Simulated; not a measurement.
This script makes vertical energies of changing the electron count of C5H4, SMILES C#CC#CC with the Python package of the program (0.2.0).

`ip_c5h4.py`:
```python
"""Vertical ionisation energy and electron affinity of C5H4."""

import logging
import sys

import dft as az

logging.basicConfig(stream=sys.stdout, format="%(levelname)s:%(name)s:%(message)s")
log = logging.getLogger("run")
log.setLevel(logging.INFO)

params = {
    "basis": "def2-SVPD",
    "xc": "b3lyp",
}


def total_energy(molecule, charge=0, unpaired=0):
    calc = (
        molecule.calculation()
        .basis(gaussian=params["basis"])
        .functional(params["xc"])
        .scf(lower_state_search="light")
    )
    if charge:
        calc = calc.charge(charge)
    if unpaired:
        calc = calc.spin("collinear", total=unpaired)
    return calc.run(threads=1, backend="cpu").report["free_energy_ev"]

geometry_ang = [
    ("C", (-1.8239, 2.4752, -0.9676)),
    ("C", (-1.1955, 1.5952, -0.6241)),
    ("C", (-0.3513, 0.4165, -0.18)),
    ("C", (0.4363, -0.4966, 0.1866)),
    ("C", (1.1934, -1.6378, 0.6065)),
    ("H", (-2.4763, 3.354, -1.2968)),
    ("H", (2.2794, -1.4116, 0.4733)),
    ("H", (0.9832, -2.5194, 0.0556)),
    ("H", (1.0432, -1.8218, 1.7296)),
]
geometry = az.Crystal.molecule()
for symbol, xyz in geometry_ang:
    geometry = geometry.atom(symbol, xyz)

# total-energy differences at one geometry
parent = total_energy(geometry, 0, 0)
cation = total_energy(geometry, 1, 1)
log.info(f"E(N)   = {parent:.5f} eV")
log.info(f"E(N-1) = {cation:.5f} eV  (1 unpaired)")
log.info(f"vertical ionisation energy {cation - parent:.3f} eV")
anion = total_energy(geometry, -1, 1)
log.info(f"E(N+1) = {anion:.5f} eV  (1 unpaired)")
log.info(f"vertical electron affinity {parent - anion:.3f} eV" + ("" if anion < parent else " (unbound in this basis)"))
log.info(f"fundamental gap IP - EA = {cation + anion - 2 * parent:.3f} eV")
```

What does it cost to change the electron count at this fixed geometry?

At this unrelaxed geometry removing an electron costs 9.43 eV and an added one is unbound in this basis (by 1.40 eV).

What the script printed:

Running `python ip_c5h4.py` prints:
```text
INFO:run:E(N)   = -5242.05066 eV
INFO:run:E(N-1) = -5232.61778 eV  (1 unpaired)
INFO:run:vertical ionisation energy 9.433 eV
INFO:run:E(N+1) = -5240.64575 eV  (1 unpaired)
INFO:run:vertical electron affinity -1.405 eV (unbound in this basis)
INFO:run:fundamental gap IP - EA = 10.838 eV
```

Reading the output:
- These settings explore the input space; basis and method may be short of convergence.
- The geometry is a force-field or estimated start, not a minimum of this method, and the basis set is short of its limit. All parts are taken at fixed geometry, without zero-point energy. At an unrelaxed start these energies can be a whole eV from those at the minimum, and a small affinity can change sign.
- b3lyp holds the VWN-RPA fit, as in Gaussian; the form of ORCA and Turbomole is b3lyp5.
- A negative electron affinity means that the anion is unbound here; its size hangs on the basis and tends to about zero as the basis grows, and so does its part in any gap built on it.
- Finished in 81 s on 1 thread of Arm Neoverse V1 (shared host), peak memory 0.47 GiB.
